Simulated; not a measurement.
# AlC (quartet): trial inputs and their diagnosis at distance Al1–C2 = 3.699 Å

3 inputs are run for AlC (quartet) as typed; the log has to tell whether the result can be used and what must change.

Computed with an electronic-structure code, Gaussian basis. Level: the settings change from run to run.

10 further runs of the same task are left out: 1 for a mislabelled method, 7 that didn't finish, 2 set aside as unsound or not needed.

### 1 What is computed

The geometry derives from a PBE0/def2-TZVP stationary point (not a proven minimum). One bond is set to the value named and the two fragments are kept rigid.

2 atoms, charge 0, spin multiplicity 4.

Atoms are counted from 1 here; the program's logs count them from 0.

No contacts short enough for the rule that draws bonds.

### 2 Input 1

in.yaml reads:

```yaml
crystal:
  periodic: [false, false, false]
  atoms:
    - {symbol: Al, position_ang: [0.000000, 0.000000, 0.000000]}
    - {symbol: C, position_ang: [0.000000, 0.000000, 3.699000]}
basis:
  gaussian: {orbitals: def2-SVPD}
magnetization: {spin_polarized: false, initial_magnetization: 4}
correlation: {method: bccd, electrons: outside_noble_gas}
output: {forces: true}
```

Started as:

```bash
$ dft run in.yaml --threads 1 --pin off --events-out ev --progress --plain --max-ram 2393MiB
```

Log:

```text
Error: a molecule whose nuclei and cores have a total charge of 19 cannot have a net charge of 0 together with 4 unpaired electrons
```

It took 0.03 s on 1 thread of Arm Neoverse V1, shared host.

**Diagnosis.** The run was refused. The number of unpaired electrons doesn't fit the electron count. Cure: make charge and initial_magnetization agree.

### 3 Input 2

in.yaml reads:

```yaml
crystal:
  periodic: [false, false, false]
  atoms:
    - {symbol: Al, position_ang: [0.000000, 0.000000, 0.000000]}
    - {symbol: C, position_ang: [0.000000, 0.000000, 3.699000]}
basis:
  gaussian: {orbitals: aug-cc-pVDZ, fitting: {mean_field: def2-universal-jkfit}}
magnetization: {spin_polarized: false, initial_magnetization: 3}
correlation: {method: sc_nevpt2, electrons: outside_noble_gas, active_space: {window: {electrons: 5, orbitals: 5}, states: [{multiplicity: 4, weights: [1, 1]}], root: 5}}
```

The command is unchanged.

Log:

```text
Error: the active space averages no state 5, counted from zero
```

It took 0.03 s on 1 thread of Arm Neoverse V1, shared host.

**Diagnosis.** The run was refused. The root asked for lies beyond the states averaged. Cure: average more states or name a lower root.

### 4 Input 3

in.yaml reads:

```yaml
crystal:
  periodic: [false, false, false]
  atoms:
    - {symbol: Al, position_ang: [0.000000, 0.000000, 0.000000]}
    - {symbol: C, position_ang: [0.000000, 0.000000, 3.699000]}
basis:
  gaussian: {orbitals: def2-SVPD}
magnetization: {spin_polarized: false, initial_magnetization: 3}
correlation: {method: fic_mrcisd_q, electrons: valence, active_space: {window: {electrons: 5, orbitals: 5}, states: [{multiplicity: 4, weights: [1, 1]}], root: 5}}
```

Launched as before.

Log:

```text
Error: the active space averages no state 5, counted from zero
```

Wall time 0.03 s (1 thread of Arm Neoverse V1, shared host).

What is wrong: The run was refused. The root asked for lies beyond the states averaged. To mend it, average more states or name a lower root.

### 5 How the runs ended

```tsv
input	level	ended	cause	time
1	BCCD on ROHF/def2-SVPD	refused	the number of unpaired electrons doesn't fit the electron count	0.03 s
2	NEVPT2(5,5)/aug-cc-pVDZ	refused	the root asked for lies beyond the states averaged	0.03 s
3	MRCISD+Q(5,5)/def2-SVPD	refused	the root asked for lies beyond the states averaged	0.03 s
```

3 refused.
